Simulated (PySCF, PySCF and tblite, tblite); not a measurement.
# C₄H₉F: conformers and averaged spectra, part 3 of 4

PySCF and tblite. Atoms count from 0.

### Step 17. Shieldings, conformer 5: PBE0/pcSseg-1

The job: settings as JSON, then the geometry in Å.

```
{"job": {"xc": "PBE0", "basis": "pcSseg-1", "kind": "nmr", "pop": false}, "charge": 0, "multiplicity": 1}
C     -1.618529    -0.248679    -0.370212
C     -0.631632     0.760526     0.200562
C      0.669551     0.160849     0.726910
C      1.598963    -0.402858    -0.322832
F      1.058278    -1.510221    -0.939287
H     -2.548260     0.245894    -0.690975
H     -1.887427    -1.006129     0.384106
H     -1.197511    -0.784640    -1.231882
H     -1.114528     1.314339     1.023570
H     -0.389081     1.519628    -0.565540
H      0.451464    -0.631651     1.464737
H      1.237602     0.936573     1.269499
H      1.811872     0.351049    -1.102954
H      2.558561    -0.705152     0.132130
```

What it wrote:

```text
coarse grid: 11016 points
cycle   1  E = -257.2760635407  dE =  2.607e-01  |g| = 5.079e-01  |ddm| = 2.974e+00
cycle   2  E = -257.2492581904  dE =  2.681e-02  |g| = 6.703e-01  |ddm| = 8.302e-01
cycle   3  E = -257.3273011225  dE = -7.804e-02  |g| = 5.143e-02  |ddm| = 4.708e-01
cycle   4  E = -257.3276591792  dE = -3.581e-04  |g| = 2.645e-02  |ddm| = 4.606e-02
cycle   5  E = -257.3278064508  dE = -1.473e-04  |g| = 4.024e-03  |ddm| = 2.108e-02
cycle   6  E = -257.3278096661  dE = -3.215e-06  |g| = 9.478e-04  |ddm| = 3.664e-03
final grid: 104784 points
cycle   7  E = -257.3649662400  dE = -2.851e-05  |g| = 8.042e-03  |ddm| = 2.002e-02
cycle   8  E = -257.3649581086  dE =  8.131e-06  |g| = 1.023e-02  |ddm| = 1.353e-02
cycle   9  E = -257.3649822413  dE = -2.413e-05  |g| = 7.833e-04  |ddm| = 7.311e-03
cycle  10  E = -257.3649823286  dE = -8.729e-08  |g| = 2.215e-04  |ddm| = 6.367e-04
cycle  11  E = -257.3649823359  dE = -7.227e-09  |g| = 4.092e-05  |ddm| = 1.563e-04
cycle  12  E = -257.3649823362  dE = -3.408e-10  |g| = 1.308e-05  |ddm| = 4.064e-05
converged SCF energy = -257.3649823362

GIAO shielding tensors (ppm)
atom      isotropic    diamagn.    paramagn.     s11        s22        s33       span
  0 C      167.610     246.766     -79.157    155.883    164.147    182.799     26.917
  1 C      158.013     246.370     -88.357    149.616    156.179    168.244     18.628
  2 C      150.141     248.957     -98.816    140.836    151.460    158.126     17.290
  3 C       96.689     240.104    -143.415     59.739     83.425    146.903     87.164
  4 F      410.897     474.779     -63.882    369.013    409.514    454.164     85.152
  5 H       30.234      28.512       1.722     25.811     27.452     37.440     11.629
  6 H       30.404      29.703       0.701     26.922     28.309     35.980      9.058
  7 H       29.729      29.936      -0.207     24.665     29.949     34.574      9.909
  8 H       29.676      30.201      -0.525     24.610     28.485     35.933     11.323
  9 H       29.953      30.840      -0.887     25.972     28.574     35.313      9.341
 10 H       29.575      30.707      -1.132     26.121     28.301     34.303      8.182
 11 H       30.017      30.335      -0.317     25.333     28.483     36.236     10.903
 12 H       26.871      28.647      -1.776     22.798     26.869     30.947      8.149
 13 H       26.589      27.436      -0.847     21.879     26.805     31.081      9.202
```

Wall time 8.2 s (1 thread of Arm Neoverse V1, shared host); peak memory 0.66 GiB.

In short: HOMO -8.80 eV, LUMO 1.45 eV; dipole 1.80 D.

### Step 18. Single-point energy, conformer 5: PBE0/def2-TZVP

Changed since step 17:

```diff
@@ -1,2 +1,2 @@
-{"job": {"xc": "PBE0", "basis": "pcSseg-1", "kind": "nmr", "pop": false}, "charge": 0, "multiplicity": 1}
+{"job": {"xc": "PBE0", "basis": "def2-TZVP", "kind": "sp"}, "charge": 0, "multiplicity": 1}
 C     -1.618529    -0.248679    -0.370212
```

What it wrote:

```text
coarse grid: 11016 points
cycle   1  E = -257.4431616259  dE =  2.546e-01  |g| = 5.311e-01  |ddm| = 2.424e+00
cycle   2  E = -257.4056815250  dE =  3.748e-02  |g| = 7.321e-01  |ddm| = 1.006e+00
cycle   3  E = -257.4984085736  dE = -9.273e-02  |g| = 6.257e-02  |ddm| = 6.298e-01
cycle   4  E = -257.4989200803  dE = -5.115e-04  |g| = 3.229e-02  |ddm| = 5.534e-02
cycle   5  E = -257.4991332334  dE = -2.132e-04  |g| = 5.336e-03  |ddm| = 2.489e-02
cycle   6  E = -257.4991390507  dE = -5.817e-06  |g| = 1.109e-03  |ddm| = 4.976e-03
final grid: 104784 points
cycle   7  E = -257.4930806349  dE = -6.549e-05  |g| = 8.004e-03  |ddm| = 4.891e-02
cycle   8  E = -257.4930732425  dE =  7.392e-06  |g| = 9.823e-03  |ddm| = 1.261e-02
cycle   9  E = -257.4930959648  dE = -2.272e-05  |g| = 8.608e-04  |ddm| = 6.923e-03
cycle  10  E = -257.4930960569  dE = -9.207e-08  |g| = 3.438e-04  |ddm| = 8.345e-04
cycle  11  E = -257.4930960741  dE = -1.724e-08  |g| = 6.128e-05  |ddm| = 2.840e-04
cycle  12  E = -257.4930960749  dE = -7.560e-10  |g| = 1.632e-05  |ddm| = 6.234e-05
converged SCF energy = -257.4930960749
```

It took 7.6 s on 1 thread of Arm Neoverse V1, shared host; peak memory 0.86 GiB.

Key values: HOMO -8.79 eV, LUMO 1.20 eV; dipole 1.75 D.

### Step 19. Couplings, conformer 1: B3LYP/pcJ-1+pcSseg-1

The job: settings as JSON, then the geometry in Å.

```
{"job": {"xc": "B3LYP", "basis": {"default": "pcSseg-1", "H": "pcJ-1", "F": "pcJ-1"}, "nuclei": ["H", "F", "P", "Si", "B"], "kind": "j"}, "charge": 0, "multiplicity": 1}
C      1.920281    -0.353455    -0.098686
C      0.621776     0.415181     0.079067
C     -0.614935    -0.404745    -0.261129
C     -1.910459     0.332659    -0.021569
F     -2.028318     0.679155     1.305629
H      2.794214     0.264640     0.156542
H      2.047084    -0.695149    -1.138893
H      1.946205    -1.246964     0.545643
H      0.635977     1.324789    -0.547818
H      0.529979     0.766988     1.119620
H     -0.623185    -1.334243     0.335057
H     -0.588598    -0.717669    -1.320263
H     -1.951874     1.260346    -0.621113
H     -2.778824    -0.292005    -0.293654
```

What it wrote:

```text
coarse grid: 11016 points
cycle   1  E = -257.5801220833  dE =  2.199e-01  |g| = 5.650e-01  |ddm| = 2.618e+00
cycle   2  E = -257.5320906538  dE =  4.803e-02  |g| = 7.962e-01  |ddm| = 9.991e-01
cycle   3  E = -257.6434897295  dE = -1.114e-01  |g| = 6.480e-02  |ddm| = 5.871e-01
cycle   4  E = -257.6440442235  dE = -5.545e-04  |g| = 3.435e-02  |ddm| = 5.881e-02
cycle   5  E = -257.6442872838  dE = -2.431e-04  |g| = 5.020e-03  |ddm| = 2.729e-02
cycle   6  E = -257.6442920032  dE = -4.719e-06  |g| = 1.746e-03  |ddm| = 4.789e-03
final grid: 104784 points
cycle   7  E = -257.6875574639  dE = -6.492e-05  |g| = 7.275e-03  |ddm| = 1.735e-02
cycle   8  E = -257.6875473280  dE =  1.014e-05  |g| = 1.036e-02  |ddm| = 1.193e-02
cycle   9  E = -257.6875683137  dE = -2.099e-05  |g| = 6.819e-04  |ddm| = 7.092e-03
cycle  10  E = -257.6875683729  dE = -5.916e-08  |g| = 3.143e-04  |ddm| = 6.734e-04
cycle  11  E = -257.6875683917  dE = -1.878e-08  |g| = 3.382e-05  |ddm| = 2.213e-04
cycle  12  E = -257.6875683919  dE = -2.197e-10  |g| = 1.399e-05  |ddm| = 3.408e-05
converged SCF energy = -257.6875683919

Indirect spin-spin couplings (Hz)
  i      j    bonds     total        FC       PSO       DSO        SD
  4 F    6 H    5      1.494     1.585     0.918    -0.948    -0.061
  4 F    8 H    4     -0.153    -0.537     1.170    -0.473    -0.313
  4 F    9 H    4      0.699     0.888    -1.123     1.135    -0.200
  4 F   10 H    3     10.760     9.226     2.073    -0.214    -0.325
  4 F   11 H    3     44.197    45.922     0.489    -2.061    -0.153
  4 F   12 H    2     55.456    49.704    10.296    -1.274    -3.271
  4 F   13 H    2     54.009    48.465    10.179    -1.352    -3.283
  5 H    6 H    2    -14.236   -14.081     2.445    -2.600         -
  5 H    7 H    2    -14.481   -14.325     2.435    -2.592         -
  5 H    8 H    3      3.708     3.841     0.359    -0.492         -
  5 H    9 H    3      3.917     4.041     0.342    -0.466         -
  5 H   10 H    4     -0.478    -0.246     1.234    -1.466         -
  5 H   11 H    4     -0.578    -0.342     1.252    -1.489         -
  5 H   12 H    5     -0.243    -0.121     0.722    -0.844         -
  5 H   13 H    5      0.263     0.437     1.078    -1.251         -
  6 H    7 H    2    -13.807   -13.672     2.359    -2.494         -
  6 H    8 H    3      4.284     4.423     0.439    -0.578         -
  6 H    9 H    3     16.884    17.299     2.364    -2.778         -
  6 H   10 H    4     -0.333    -0.218     0.302    -0.417         -
  7 H    8 H    3     16.200    16.623     2.387    -2.810         -
  7 H    9 H    3      4.324     4.445     0.373    -0.495         -
  7 H   11 H    4     -0.379    -0.239     0.456    -0.596         -
  7 H   13 H    5     -0.202    -0.078     0.745    -0.870         -
  8 H    9 H    2    -14.975   -14.978     1.783    -1.780         -
  8 H   10 H    3     14.166    14.570     2.325    -2.730         -
  8 H   11 H    3      4.571     4.649     0.253    -0.331         -
  8 H   13 H    4     -0.570    -0.313     1.255    -1.511         -
  9 H   10 H    3      3.851     3.943     0.265    -0.356         -
  9 H   11 H    3     15.072    15.481     2.319    -2.729         -
  9 H   12 H    4     -0.400    -0.271     0.276    -0.405         -
  9 H   13 H    4     -0.898    -0.606     1.469    -1.761         -
 10 H   11 H    2    -15.788   -15.796     1.826    -1.818         -
 10 H   12 H    3     13.916    14.385     2.346    -2.815         -
 10 H   13 H    3      4.775     4.867     0.158    -0.250         -
 11 H   12 H    3      1.589     1.658     0.283    -0.352         -
 11 H   13 H    3      1.916     1.978     0.126    -0.188         -
 12 H   13 H    2    -10.613   -10.396     1.858    -2.074         -
```

Wall time 17 s (1 thread of Arm Neoverse V1, shared host); peak memory 0.85 GiB.

Key values: HOMO -8.83 eV, LUMO 1.19 eV; dipole 1.73 D.

### Step 20. Couplings, conformer 2: B3LYP/pcJ-1+pcSseg-1

The job: settings as JSON, then the geometry in Å.

```
{"job": {"xc": "B3LYP", "basis": {"default": "pcSseg-1", "H": "pcJ-1", "F": "pcJ-1"}, "nuclei": ["H", "F", "P", "Si", "B"], "kind": "j"}, "charge": 0, "multiplicity": 1}
C      1.949049     0.167034     0.006251
C      0.503152     0.588079    -0.201955
C     -0.483931    -0.557842    -0.030171
C     -1.919059    -0.134918    -0.237699
F     -2.765043    -1.204239    -0.072249
H      2.104530    -0.238128     1.018987
H      2.639945     1.013663    -0.124012
H      2.243114    -0.617027    -0.709816
H      0.387569     1.023257    -1.210717
H      0.249764     1.398874     0.504321
H     -0.388825    -0.992487     0.979819
H     -0.250646    -1.369657    -0.740620
H     -2.204976     0.651165     0.483982
H     -2.065321     0.271755    -1.254796
```

What it wrote:

```text
coarse grid: 11016 points
cycle   1  E = -257.5812896421  dE =  2.176e-01  |g| = 5.577e-01  |ddm| = 2.620e+00
cycle   2  E = -257.5405354173  dE =  4.075e-02  |g| = 7.670e-01  |ddm| = 9.856e-01
cycle   3  E = -257.6424822431  dE = -1.019e-01  |g| = 6.197e-02  |ddm| = 5.669e-01
cycle   4  E = -257.6429852567  dE = -5.030e-04  |g| = 3.373e-02  |ddm| = 5.742e-02
cycle   5  E = -257.6432224200  dE = -2.372e-04  |g| = 4.917e-03  |ddm| = 2.794e-02
cycle   6  E = -257.6432268439  dE = -4.424e-06  |g| = 1.948e-03  |ddm| = 4.988e-03
final grid: 104784 points
cycle   7  E = -257.6866584404  dE = -6.406e-05  |g| = 7.369e-03  |ddm| = 1.771e-02
cycle   8  E = -257.6866476398  dE =  1.080e-05  |g| = 1.044e-02  |ddm| = 1.293e-02
cycle   9  E = -257.6866701026  dE = -2.246e-05  |g| = 7.304e-04  |ddm| = 7.708e-03
cycle  10  E = -257.6866701719  dE = -6.931e-08  |g| = 3.020e-04  |ddm| = 7.070e-04
cycle  11  E = -257.6866701883  dE = -1.631e-08  |g| = 3.824e-05  |ddm| = 1.998e-04
cycle  12  E = -257.6866701885  dE = -2.906e-10  |g| = 1.600e-05  |ddm| = 4.091e-05
converged SCF energy = -257.6866701885

Indirect spin-spin couplings (Hz)
  i      j    bonds     total        FC       PSO       DSO        SD
  4 F    6 H    5      2.638     2.464     1.010    -0.950     0.114
  4 F    8 H    4     -2.286    -1.822     0.549    -1.043     0.030
  4 F    9 H    4     -2.286    -1.822     0.549    -1.043     0.030
  4 F   10 H    3      8.177     7.357     1.382    -0.159    -0.402
  4 F   11 H    3      8.242     7.424     1.378    -0.158    -0.403
  4 F   12 H    2     54.075    48.222    10.438    -1.367    -3.218
  4 F   13 H    2     54.089    48.240    10.434    -1.366    -3.219
  5 H    6 H    2    -14.288   -14.125     2.456    -2.619         -
  5 H    7 H    2    -13.986   -13.844     2.366    -2.508         -
  5 H    8 H    3     16.230    16.656     2.409    -2.836         -
  5 H    9 H    3      4.293     4.432     0.444    -0.583         -
  5 H   10 H    4     -0.163    -0.324    -1.093     1.254         -
  5 H   11 H    4     -0.399    -0.272     0.366    -0.493         -
  6 H    7 H    2    -14.298   -14.135     2.455    -2.618         -
  6 H    8 H    3      3.810     3.945     0.374    -0.509         -
  6 H    9 H    3      3.805     3.940     0.375    -0.510         -
  6 H   10 H    4     -0.497    -0.264     1.235    -1.468         -
  6 H   11 H    4     -0.496    -0.263     1.235    -1.468         -
  6 H   12 H    5     -0.214    -0.103     0.691    -0.801         -
  6 H   13 H    5     -0.214    -0.103     0.690    -0.801         -
  7 H    8 H    3      4.289     4.428     0.444    -0.583         -
  7 H    9 H    3     16.234    16.661     2.409    -2.835         -
  7 H   10 H    4     -0.400    -0.273     0.366    -0.493         -
  7 H   11 H    4     -0.161    -0.323    -1.094     1.255         -
  8 H    9 H    2    -14.592   -14.571     1.891    -1.912         -
  8 H   10 H    3     15.077    15.479     2.337    -2.740         -
  8 H   11 H    3      4.162     4.254     0.295    -0.387         -
  8 H   12 H    4     -0.310    -0.220     0.297    -0.387         -
  9 H   10 H    3      4.165     4.257     0.294    -0.386         -
  9 H   11 H    3     15.076    15.479     2.337    -2.740         -
  9 H   13 H    4     -0.310    -0.220     0.294    -0.384         -
 10 H   11 H    2    -13.693   -13.717     1.756    -1.731         -
 10 H   12 H    3      5.529     5.622     0.235    -0.328         -
 10 H   13 H    3     13.579    14.045     2.359    -2.824         -
 11 H   12 H    3     13.567    14.032     2.359    -2.825         -
 11 H   13 H    3      5.511     5.604     0.238    -0.331         -
 12 H   13 H    2    -10.203   -10.014     1.770    -1.960         -
```

It took 17 s on 1 thread of Arm Neoverse V1, shared host; peak memory 0.85 GiB.

Key values: HOMO -8.91 eV, LUMO 1.05 eV; dipole 1.94 D.

### Step 21. Couplings, conformer 3: B3LYP/pcJ-1+pcSseg-1

The job: settings as JSON, then the geometry in Å.

```
{"job": {"xc": "B3LYP", "basis": {"default": "pcSseg-1", "H": "pcJ-1", "F": "pcJ-1"}, "nuclei": ["H", "F", "P", "Si", "B"], "kind": "j"}, "charge": 0, "multiplicity": 1}
C     -1.539175     0.510578    -0.288442
C     -0.739042    -0.702353     0.167351
C      0.761798    -0.609976    -0.087651
C      1.450137     0.494398     0.681834
F      2.808467     0.431759     0.484457
H     -1.372745     0.718430    -1.357921
H     -1.271701     1.421440     0.269567
H     -2.618540     0.350087    -0.146350
H     -1.121364    -1.600520    -0.344475
H     -0.915302    -0.878450     1.243820
H      0.957246    -0.464562    -1.164368
H      1.246793    -1.559902     0.191318
H      1.103167     1.492172     0.362358
H      1.249585     0.396423     1.764550
```

What it wrote:

```text
coarse grid: 11016 points
cycle   1  E = -257.5805611273  dE =  2.158e-01  |g| = 5.561e-01  |ddm| = 2.605e+00
cycle   2  E = -257.5417903350  dE =  3.877e-02  |g| = 7.598e-01  |ddm| = 9.622e-01
cycle   3  E = -257.6413891976  dE = -9.960e-02  |g| = 6.010e-02  |ddm| = 5.470e-01
cycle   4  E = -257.6418219653  dE = -4.328e-04  |g| = 3.416e-02  |ddm| = 5.495e-02
cycle   5  E = -257.6420632571  dE = -2.413e-04  |g| = 4.728e-03  |ddm| = 2.791e-02
cycle   6  E = -257.6420675904  dE = -4.333e-06  |g| = 1.548e-03  |ddm| = 4.591e-03
final grid: 104784 points
cycle   7  E = -257.6853434289  dE = -6.446e-05  |g| = 7.390e-03  |ddm| = 1.747e-02
cycle   8  E = -257.6853318050  dE =  1.162e-05  |g| = 1.078e-02  |ddm| = 1.235e-02
cycle   9  E = -257.6853547302  dE = -2.293e-05  |g| = 7.285e-04  |ddm| = 7.566e-03
cycle  10  E = -257.6853548014  dE = -7.127e-08  |g| = 2.996e-04  |ddm| = 6.805e-04
cycle  11  E = -257.6853548184  dE = -1.696e-08  |g| = 3.433e-05  |ddm| = 2.048e-04
cycle  12  E = -257.6853548186  dE = -2.390e-10  |g| = 1.276e-05  |ddm| = 3.722e-05
converged SCF energy = -257.6853548186

Indirect spin-spin couplings (Hz)
  i      j    bonds     total        FC       PSO       DSO        SD
  4 F    5 H    5      0.365     0.277     0.792    -0.641    -0.063
  4 F    7 H    5      0.419     0.540     0.960    -1.097     0.016
  4 F    8 H    4      3.151     3.264     0.998    -1.237     0.126
  4 F    9 H    4     -1.733    -1.697     0.924    -1.005     0.044
  4 F   10 H    3      5.388     4.498     1.495    -0.238    -0.367
  4 F   11 H    3     12.939    12.346     1.158    -0.041    -0.524
  4 F   12 H    2     54.514    48.624    10.405    -1.294    -3.221
  4 F   13 H    2     53.618    47.576    10.586    -1.332    -3.212
  5 H    6 H    2    -13.698   -13.578     2.287    -2.406         -
  5 H    7 H    2    -14.704   -14.546     2.406    -2.564         -
  5 H    8 H    3      3.550     3.707     0.524    -0.680         -
  5 H    9 H    3     16.221    16.640     2.394    -2.813         -
  5 H   11 H    4     -0.552    -0.328     1.224    -1.448         -
  5 H   13 H    5     -0.165     0.022     0.885    -1.073         -
  6 H    7 H    2    -14.808   -14.678     2.361    -2.491         -
  6 H    8 H    3     17.527    17.951     2.390    -2.815         -
  6 H    9 H    3      5.022     5.151     0.336    -0.465         -
  6 H   10 H    4     -0.430    -0.266     0.496    -0.660         -
  6 H   11 H    4     -0.890    -0.624     1.367    -1.633         -
  6 H   12 H    5      0.375    -0.023    -2.051     2.449         -
  7 H    8 H    3      5.133     5.254     0.298    -0.419         -
  7 H    9 H    3      2.900     3.044     0.427    -0.571         -
  7 H   10 H    4     -0.588    -0.362     1.198    -1.425         -
  7 H   11 H    4      1.131     1.342     1.416    -1.626         -
  8 H    9 H    2    -15.988   -15.948     1.946    -1.986         -
  8 H   10 H    3      3.426     3.521     0.294    -0.390         -
  8 H   11 H    3      5.445     5.499     0.026    -0.080         -
  8 H   12 H    4     -0.877    -0.635     1.363    -1.605         -
  8 H   13 H    4     -0.652    -0.445     1.189    -1.396         -
  9 H   10 H    3     14.718    15.115     2.332    -2.728         -
  9 H   11 H    3      3.055     3.134     0.240    -0.318         -
  9 H   12 H    4     -0.360    -0.211     0.466    -0.615         -
 10 H   11 H    2    -14.279   -14.283     1.809    -1.806         -
 10 H   12 H    3      6.383     6.456     0.110    -0.183         -
 10 H   13 H    3     13.828    14.291     2.341    -2.803         -
 11 H   12 H    3     13.783    14.247     2.354    -2.818         -
 11 H   13 H    3      4.751     4.860     0.324    -0.432         -
 12 H   13 H    2    -10.056    -9.881     1.701    -1.876         -
```

Run time: 17 s. Hardware: 1 thread of Arm Neoverse V1, shared host; peak memory 0.85 GiB.

In short: HOMO -8.74 eV, LUMO 0.98 eV; dipole 1.97 D.

(Part 3 of 4 ends here.)
